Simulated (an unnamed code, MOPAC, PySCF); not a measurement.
Noncovalent pair: HF (SMILES F) (first 2 atoms) with HF (SMILES F); geometry from B3LYP-D3(BJ)/def2-TZVP, rigid monomers moved along the line of their centres of mass till H2···F3 is 1.63 Å.
(charge 0, multiplicity 1):
```xyz
4

F     -0.084     0.717    -0.149
H     -0.048     0.551     0.767
F      0.324    -0.012     2.246
H      0.999    -0.648     2.243
```

Counterpoise-corrected where a basis set is named; no monomer relaxation. Rows marked so take none.

Cores are frozen in the correlated methods. CBS: X⁻³ extrapolation of the correlation energy, Hartree–Fock from the larger set. Rows in 3-21G, 6-311+G**, 6-31G* carry no dispersion term and start afresh at each structure (6-31G* with six Cartesian d functions). MP2/6-31G* freezes PySCF's default core. The state that PM3 reach isn't checked.

Run with the unnamed code; MOPAC for PM3 (differences of heats of formation); PySCF for 3-21G rows, 6-311+G** rows, 6-31G* rows, the dispersion terms.

Other levels give for the interaction energy: PBE/def2-TZVPPD -3.95; B3LYP/def2-TZVPPD -3.73; B3LYP-D3(BJ)/def2-TZVPPD -4.13; wB97M-V/def2-TZVPPD -3.96; CCSD(T)/CBS(aug-cc-pVTZ, aug-cc-pVQZ) -3.98 kcal/mol.

### Question
What do these common cheap choices give for the same quantity: PM3, HF/3-21G (no counterpoise), BP86/6-31G* (no counterpoise), B3LYP/3-21G (no counterpoise), B3LYP/6-311+G** (no counterpoise), M06-2X/6-31G* (no counterpoise), MP2/6-31G*, MP2/6-31G* (no counterpoise)?

### Answer
PM3 -3.69; HF/3-21G (no counterpoise) -11.20; BP86/6-31G* (no counterpoise) -7.21; B3LYP/3-21G (no counterpoise) -14.84; B3LYP/6-311+G** (no counterpoise) -4.23; M06-2X/6-31G* (no counterpoise) -7.40; MP2/6-31G* -3.58; MP2/6-31G* (no counterpoise) -6.74 kcal/mol. They span -14.84 to -3.58 kcal/mol.
